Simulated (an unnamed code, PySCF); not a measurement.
Noncovalent pair: H2O (SMILES O) (first 3 atoms) with CH4 (SMILES C); geometry from B3LYP-D3(BJ)/def2-TZVP.
(charge 0, multiplicity 1):
```xyz
8

O     -0.118     0.476    -0.550
H      0.712     0.025    -0.363
H     -0.444     0.759     0.311
C     -0.012    -0.113     2.890
H      0.997     0.201     2.621
H     -0.675     0.752     2.890
H     -0.372    -0.854     2.178
H      0.003    -0.549     3.888
```

Monomers are frozen at their geometry in the pair; levels with a basis set take the counterpoise correction.

Cores are frozen in the correlated methods. CBS(a, b) extrapolates the correlation energy as X⁻³ and adds the Hartree–Fock energy of set b.

Programs: unnamed code (Gaussian orbitals); PySCF for the dispersion terms. Each number belongs to the level named beside it.

PBE/def2-TZVPPD gives -18.5 meV for the interaction energy.

**Question.** How do the other levels lie against it? Give each less PBE: PBE-D3(BJ)/def2-TZVPPD, r2SCAN/def2-TZVPPD, PBE0/def2-TZVPPD, wB97M-V/def2-TZVPPD, B2PLYP/def2-TZVPPD, MP2/CBS(aug-cc-pVTZ, aug-cc-pVQZ), MP2/CBS(aug-cc-pVTZ, aug-cc-pVQZ) + ΔCCSD(T)/aug-cc-pVTZ.

**Answer.** PBE-D3(BJ)/def2-TZVPPD -24.7; r2SCAN/def2-TZVPPD -14.7; PBE0/def2-TZVPPD 2.5; wB97M-V/def2-TZVPPD -11.1; B2PLYP/def2-TZVPPD 10.6; MP2/CBS(aug-cc-pVTZ, aug-cc-pVQZ) -10.0; MP2/CBS(aug-cc-pVTZ, aug-cc-pVQZ) + ΔCCSD(T)/aug-cc-pVTZ -14.5 meV. 2 of 7 lie above PBE; the widest gap is to PBE-D3(BJ)/def2-TZVPPD.

The unnamed code is a first-principles code.
